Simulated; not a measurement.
A nudged elastic band was laid between two geometries of CH$_{4}$SSi (7 atoms, charge 0, multiplicity 1).

These are results of RKS B3LYP-D4/def2-SVP, not measurements.

```yaml
movable_images: 7
climbing_image: yes
spring: 5.0 eV/Å²
optimiser: quadratic models (default)
start_path: through a guess of the saddle point
force_threshold: 0.03 eV/Å
iteration_limit: 60
end_points: relaxed
```

Initial state:

```xyz
7
Properties=species:S:1:pos:R:3
C -0.823 0.675 -0.322
S 0.018 -0.404 0.910
Si 1.745 -1.116 -0.110
H -1.728 1.073 0.157
H -0.173 1.510 -0.615
H -1.109 0.098 -1.212
H 2.131 -1.904 1.145
```

Final state:

```xyz
7
Properties=species:S:1:pos:R:3
C -0.676 0.547 -0.251
S -0.267 -0.375 1.288
Si 1.549 -1.460 1.006
H -1.613 1.094 -0.073
H 0.125 1.260 -0.490
H -0.812 -0.152 -1.087
H 1.755 -0.983 -0.440
```

(1) Which bonds break or form, and what moves?

(2) What energy profile does the band end with?

(3) What is the geometry of the highest image?

(4) What are the harmonic wavenumbers there?

The band took 11 iterations and about 2.5 core-minutes.

## Answers

(1) No bond is made or broken. The dihedral C1–S2–Si3–H7 goes from -180 to 0°.

(2) It converged. The highest image is number 4 of 0 to 8, 21.5 kcal/mol above the first end and 19.4 kcal/mol above the last; the last end lies 2.0 kcal/mol above the first. A vibrational analysis at the climbing image gives one clearly imaginary mode, 545i cm⁻¹: a first-order saddle point.

```tsv
image	path coordinate (Å)	energy (kcal/mol)	dihedral C1–S2–Si3–H7 (°)
0	0.00	0.0	-180
1	0.49	1.1	-167
2	0.98	7.7	-143
3	1.47	16.6	-118
4	1.95	21.5	-90
5	2.41	15.3	-60
6	2.87	5.5	-29
7	3.33	2.0	-1
8	3.79	2.0	0
```

(3) 
```xyz
7
Properties=species:S:1:pos:R:3:forces:R:3
C -0.713 0.533 -0.269 0.00 0.00 0.01
S -0.087 -0.048 1.374 -0.02 0.02 -0.01
Si 1.888 -0.545 0.500 0.01 -0.01 0.00
H -1.649 1.070 -0.060 0.00 0.01 0.01
H -0.022 1.238 -0.760 0.00 0.00 0.00
H -0.932 -0.307 -0.945 0.00 -0.01 0.00
H 1.576 -2.007 0.114 0.01 0.00 -0.01
```

(4) 545i, 69, 128, 458, 673, 766, 940, 954, 1328, 1445, 1457, 1962, 3020, 3112, 3147 cm⁻¹.

Time of the run: 2.5 min on 1 thread of Arm Neoverse V2, on a shared host, peak memory 0.24 GiB.
